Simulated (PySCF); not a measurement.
# doublet [C4H4]+: levels of theory compared

We compute a comparison of 6 runs (UB3LYP/cc-pVDZ, UBHLYP/cc-pVDZ, UM06-2X/cc-pVDZ, UM06-L/cc-pVDZ, UPBE0/cc-pVDZ, USVWN5/cc-pVDZ) of doublet [C4H4]+. 

The results are computed with PySCF 2.14.0.

3 further runs of the same task are left out: 3 set aside as unsound or not needed.

## Step 1: The structure to begin with

The species is [C4H4]+ (8 atoms), meant as a doublet with charge +1. SMILES of the parent species: `C#CC=C`. Geometry: relaxed at PBE0-D4/def2-TZVP. That shape belongs to the parent species and isn't relaxed for this state.

Bond lengths: C1–C2 1.203 Å, C2–C3 1.418 Å, C3–C4 1.332 Å, C1–H5 1.064 Å, C3–H6 1.087 Å, C4–H7 1.083 Å, C4–H8 1.083 Å. Angles: C1–C2–C3 178.4°, C2–C3–C4 124.2°, C2–C1–H5 179.5°, C2–C3–H6 116.0°, C4–C3–H6 119.8°, C3–C4–H7 120.7°, C3–C4–H8 121.4°, H7–C4–H8 117.8°.

## Step 2: A single-point energy at UB3LYP/cc-pVDZ (run 1)

The input, run.py:

```python
from pyscf import gto, dft

mol = gto.M(
    atom='''
C     -2.062466     2.986145    -1.690058
C     -0.650746     1.579811    -0.595453
C      1.053163    -0.018859     0.716074
C      0.845898    -2.525165     0.820009
H     -3.320759     4.216338    -2.663342
H      2.607293     0.917916     1.678663
H      2.210261    -3.645792     1.854332
H     -0.682645    -3.510374    -0.120205
''',
    charge=1,
    verbose=3,
    unit='bohr',
    max_memory=1860,
    spin=1,
    basis='cc-pvdz',
)

mf = dft.UKS(mol, xc='b3lyp')
mf.grids.level = 5
mf.conv_tol = 1e-10
mf.kernel()
if not mf.converged:
    mf = mf.newton().run(mf.mo_coeff, mf.mo_occ)

e_final = mf.e_tot
print('E = %.10f Eh' % e_final)
```

Started as:

```sh
OMP_NUM_THREADS=1 python run.py
```

Log:

```text
WARN: HOMO -0.296488750941718 >= LUMO -0.29648875094172

converged SCF energy = -154.402472073499  <S^2> = 0.763542  2S+1 = 2.0134965
E = -154.4024720735 Eh
```

Run time: 26 s. Hardware: 1 thread of Arm Neoverse V2, shared host; peak memory 0.4 GiB.

## Step 3: A single-point energy at UBHLYP/cc-pVDZ (run 2)

The input, input.py:

```python
from pyscf import gto, dft

molecule = gto.M(
    atom='''
C       -1.091410       1.580200      -0.894340
C       -0.344360       0.836000      -0.315100
C        0.557310      -0.009980       0.378930
C        0.447630      -1.336260       0.433930
H       -1.757270       2.231190      -1.409380
H        1.379720       0.485740       0.888310
H        1.169620      -1.929270       0.981270
H       -0.361240      -1.857610      -0.063610
''',
    charge=1,
    verbose=3,
    max_memory=1860,
    spin=1,
    basis='cc-pvdz',
)

mf = dft.UKS(molecule, xc='bhandhlyp')
mf.conv_tol = 1e-10
mf.grids.level = 5
mf.kernel()
if not mf.converged:
    mf = mf.newton().run(mf.mo_coeff, mf.mo_occ)

energy = mf.e_tot
print(f'total energy: {energy:.8f} hartree')
```

Started as:

```sh
OMP_NUM_THREADS=1 python input.py
```

Log:

```text
converged SCF energy = -154.306165391188  <S^2> = 0.78591889  2S+1 = 2.035602
total energy: -154.30616539 hartree
```

Run time: 31 s. Hardware: 1 thread of Arm Neoverse V2, shared host; peak memory 0.4 GiB.

Runs 3 to 5 aren't shown in full; the table further down has their settings and results.

## Step 4: A single-point energy at USVWN5/cc-pVDZ (run 6)

The input, start.xyz:

```xyz
8
C4H4
C     -1.091410     1.580200    -0.894340
C     -0.344360     0.836000    -0.315100
C      0.557310    -0.009980     0.378930
C      0.447630    -1.336260     0.433930
H     -1.757270     2.231190    -1.409380
H      1.379720     0.485740     0.888310
H      1.169620    -1.929270     0.981270
H     -0.361240    -1.857610    -0.063610
```

The input, job.py:

```python
from pyscf import gto, dft

mol = gto.M(
    atom='start.xyz',
    max_memory=1860,
    charge=1,
    spin=1,
    verbose=4,
    basis='cc-pvdz',
)

mf = dft.UKS(mol)
mf.xc = 'svwn'
mf.grids.level = 5
mf.conv_tol = 1e-10
mf.kernel()
if not mf.converged:
    mf = mf.newton().run(mf.mo_coeff, mf.mo_occ)

e_tot = mf.e_tot
print('Final energy', e_tot)
```

Started as:

```sh
OMP_NUM_THREADS=1 python job.py
```

Log:

```text
PySCF version 2.14.0

[... 108 lines left out ...]
converged SCF energy = -152.927736049751  <S^2> = 0.75277009  2S+1 = 2.0027682
Final energy -152.9277360497511
```

Run time: 16 s. Hardware: 1 thread of Arm Neoverse V2, shared host; peak memory 0.25 GiB.

## Step 5: The series

| run | level | energy (Eh) | HOMO energy (eV) | LUMO energy (eV) | ⟨S²⟩ | wall time |
| --- | --- | --- | --- | --- | --- | --- |
| 1 | UB3LYP/cc-pVDZ | -154.402472 | -14.48 | -11.77 | 0.764 | 26 s |
| 2 | UBHLYP/cc-pVDZ | -154.306165 | -15.76 | -10.35 | 0.786 | 31 s |
| 3 | UM06-2X/cc-pVDZ | -154.325061 | -15.82 | -10.61 | 0.781 | 68 s |
| 4 | UM06-L/cc-pVDZ | -154.377071 | -13.79 | -12.36 | 0.761 | 65 s |
| 5 | UPBE0/cc-pVDZ | -154.204097 | -14.82 | -11.52 | 0.770 | 28 s |
| 6 | USVWN5/cc-pVDZ | -152.927736 | -13.68 | -12.91 | 0.753 | 16 s |

## Step 6: Summary of results

| quantity | value |
| --- | --- |
| run 6: total energy | -152.92774 Eh |
| run 6: HOMO energy (highest over α and β) | -13.68 eV |
| run 6: LUMO energy (lowest over α and β) | -12.91 eV |
| run 6: ⟨S²⟩ | 0.753 |

**Reading.** Totals of different functionals can't be ranked against each other. All runs together took 3.9 min, the longest 68 s.
